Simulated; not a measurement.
# CH5ClSi: molecular dynamics, part 2 of 2

Aim: follow the molecule's vibrations and see whether its bonds hold. The start is relaxed first. Runs: 250 steps of 1 fs at constant energy, with velocities drawn for 50 K; 250 steps of 0.5 fs under a Langevin thermostat at 2000 K. SMILES of the start: C[SiH2]Cl.

RKS B3LYP/6-31G*. The steps go on from the part before.

**10. Frames and traces**

The trajectory, every 10 steps (energies from step 0):

```csv
time (fs),T (K),potential energy change (meV/atom)
0.0,1750,0.0
5.0,1402,81.4
10.0,1327,136.1
15.0,1335,159.1
20.0,1620,145.1
25.0,2351,162.3
30.0,1611,208.4
35.0,1887,172.3
40.0,2094,212.5
45.0,1995,238.2
50.0,1676,243.2
55.0,1651,217.8
60.0,1663,232.5
65.0,2058,147.9
70.0,1984,144.8
75.0,1674,172.8
80.0,1075,188.3
85.0,1642,119.7
90.0,1666,129.2
95.0,1941,112.4
100.0,1564,153.0
105.0,2016,102.3
110.0,1777,127.3
115.0,1952,95.3
120.0,1609,165.9
125.0,1326,160.9
```

time (fs), T (K) and a bar:
```
      0.0       1750 ##############
      5.5       1425 #########
     11.0       1383 ########
     16.5       1290 #######
     21.5       2219 ######################
     27.0       2010 ###################
     32.5       1437 #########
     38.0       1626 ############
     43.5       2664 ##############################
     49.0       1912 #################
     54.5       1427 #########
     60.0       1663 #############
     65.0       2058 ####################
     70.5       1898 #################
     76.0       1629 ############
     81.5        904 
     87.0       1489 ##########
     92.5       1672 #############
     98.0       1440 #########
    103.5       1917 #################
    108.5       1951 ##################
    114.0       2003 ###################
    119.5       1695 #############
    125.0       1326 #######
```

Maxima of the velocity power spectrum (cm⁻¹, relative height; resolution about 530 cm⁻¹): 730 (100).

**11. Frames from the trajectory**

Positions (Å) and forces (eV/Å):

```xyz
8
time_fs=15.5 T=1378 dE=1.2761
Si   -0.146    0.188    0.081    1.906   -2.715   -0.213
Cl   -0.205   -0.304    2.124   -0.078    0.468   -0.491
H     1.246    0.406   -0.510   -0.075   -0.264    1.219
C    -0.840    1.583   -0.694   -2.146    5.680   -2.047
H    -1.858    2.033   -1.065    1.186   -2.185    0.463
H    -0.692    2.454   -0.012    0.908   -0.181   -0.222
H    -0.088    1.723   -1.565   -1.276    0.023    1.230
H    -0.524   -0.996   -0.670   -0.424   -0.825    0.063
8
time_fs=31.0 T=1625 dE=1.7684
Si   -0.139    0.219    0.098    3.340    4.254    2.852
Cl   -0.166   -0.416    2.226   -1.040    0.547   -0.679
H     1.383    0.569    0.432   -1.282   -0.212   -1.312
C    -1.056    1.938   -0.601    2.376   -1.579    1.771
H    -1.967    1.459   -0.732   -2.801    0.200    0.361
H    -0.884    2.676    0.248   -0.774   -0.773   -1.321
H    -0.801    2.270   -1.608    0.846    0.080    0.182
H    -0.231   -1.052   -0.369   -0.665   -2.516   -1.854
8
time_fs=47.0 T=2510 dE=1.3163
Si   -0.110    0.309    0.201   -0.664    1.841   -0.353
Cl   -0.246   -0.543    2.330    0.370    1.020   -2.341
H     1.269    0.785   -0.490   -1.075   -0.674    1.528
C    -1.306    1.858   -0.304    1.913    1.063    1.341
H    -2.358    1.781   -0.496   -0.658   -0.705    0.196
H    -1.140    2.852    0.183   -0.316   -0.936    0.911
H    -0.846    2.222   -1.204    0.435   -0.692   -1.449
H    -0.636   -0.641   -0.775   -0.005   -0.917    0.167
8
time_fs=62.5 T=1760 dE=1.3914
Si   -0.233    0.354    0.285    1.828   -2.075    1.719
Cl   -0.280   -0.651    2.259    0.416    0.837   -1.101
H     1.248    0.504   -0.367   -1.690   -0.020    1.119
C    -1.314    1.752    0.016   -0.232   -1.606   -2.867
H    -2.389    1.478   -0.019    0.629    0.100    0.185
H    -1.166    2.764    0.261    0.500    1.327    0.110
H    -0.889    1.417   -1.100   -1.470    2.135    1.314
H    -0.981   -0.628   -0.473    0.019   -0.699   -0.478
8
time_fs=78.0 T=1397 dE=1.4074
Si   -0.303    0.300    0.518    1.359    1.452   -2.894
Cl   -0.307   -0.720    2.224   -0.904   -0.799    2.280
H     1.172    0.737    0.690   -0.901   -0.112   -0.885
C    -1.410    1.772   -0.006    0.031    1.751    2.190
H    -2.192    1.550    0.706   -1.102   -0.082    0.535
H    -0.942    2.687    0.591   -0.948   -1.154   -1.995
H    -2.052    2.007   -0.948    2.025   -0.528    1.195
H    -0.732   -0.709   -0.449    0.441   -0.529   -0.426
8
time_fs=94.0 T=1719 dE=0.8727
Si   -0.253    0.233    0.489   -1.585    1.215   -0.124
Cl   -0.418   -0.700    2.283    0.067   -0.507    1.005
H     1.069    0.801    0.301    0.586    0.456    0.112
C    -1.586    1.727    0.246   -0.426   -3.518    0.763
H    -2.687    1.734    0.436    0.975   -0.445    0.557
H    -1.168    2.657    0.349    1.164    2.445    0.814
H    -1.519    1.523   -0.765   -0.297    0.119   -3.081
H    -0.279   -0.855   -0.532   -0.485    0.234   -0.045
8
time_fs=109.5 T=1892 dE=0.9817
Si   -0.239    0.189    0.336   -1.514   -2.469    1.983
Cl   -0.602   -0.741    2.314    0.559    0.187   -0.987
H     0.968    0.884    0.478    1.938    0.378   -0.362
C    -1.569    1.388    0.400   -1.888    3.650   -1.254
H    -2.514    0.850    0.751    0.849    0.984   -1.054
H    -1.416    2.286    1.135    0.022   -1.798   -1.085
H    -1.617    1.976   -0.695   -0.560   -1.654    2.598
H    -0.519   -0.963   -0.618    0.594    0.721    0.162
8
time_fs=125.0 T=1326 dE=1.2869
Si   -0.166    0.043    0.275   -3.313   -0.165    0.908
Cl   -0.698   -0.732    2.295    1.125   -0.821   -1.042
H     1.184    0.376    0.271    1.935    0.924    0.366
C    -1.663    1.246    0.549   -0.250   -2.455    1.119
H    -2.581    0.557    0.474    1.346    0.401    0.498
H    -1.425    1.370    1.646   -1.080    0.905   -1.248
H    -2.056    2.068    0.019    0.579    1.634   -0.804
H    -0.256   -0.838   -0.913   -0.343   -0.423    0.203
```

Reading of run 2. Against a set 2000 K the second half averages 1688 K with a spread of 351 K; 141 meV/atom has gone into potential energy, and a thermostat that acts over some 50 fs has not made it up in 125 fs. The bonds all hold.

**12. What came out**

The summary covers parts 1 to 2.

```
                                 quantity                                     value
                  relaxation of the start                   7 moves, 0.107 eV lower
                            run 1: length                         250 steps of 1 fs
  run 1: temperature, first and last step                               50 and 22 K
          run 1: temperature, second half                mean 25 K, from 11 to 39 K
     run 1: potential energy, second half    +2 meV/atom from this run's first step
run 1: largest change of the total energy                             0.09 meV/atom
            run 1: bonds formed or broken                                         0
                            run 2: length                       250 steps of 0.5 fs
  run 2: temperature, first and last step                           1750 and 1326 K
          run 2: temperature, second half           mean 1688 K, from 798 to 2463 K
     run 2: potential energy, second half  +141 meV/atom from this run's first step
            run 2: bonds formed or broken                                         0
```

**Reading.** Mean temperatures of the second halves: 25 K, 1688 K. No bond formed or broke in any run. 125 fs on 8 atoms is far too short and small for converged averages. The nuclei move classically, without zero-point motion, which matters most for hydrogen.

Wall time of the runs with 8 atoms in the input: B3LYP/6-31G* relaxation, 29 s; B3LYP/6-31G* dynamics (2 runs), 10 min each. They ran on one thread of Arm Neoverse V1. Launch command: `dft run input.yaml --threads 1 --pin off --max-ram 2048MiB --backend cpu --events-out ev --progress --plain --runs-dir out`. This isn't a like-for-like benchmark. The hosts were shared, and the program was a development build.
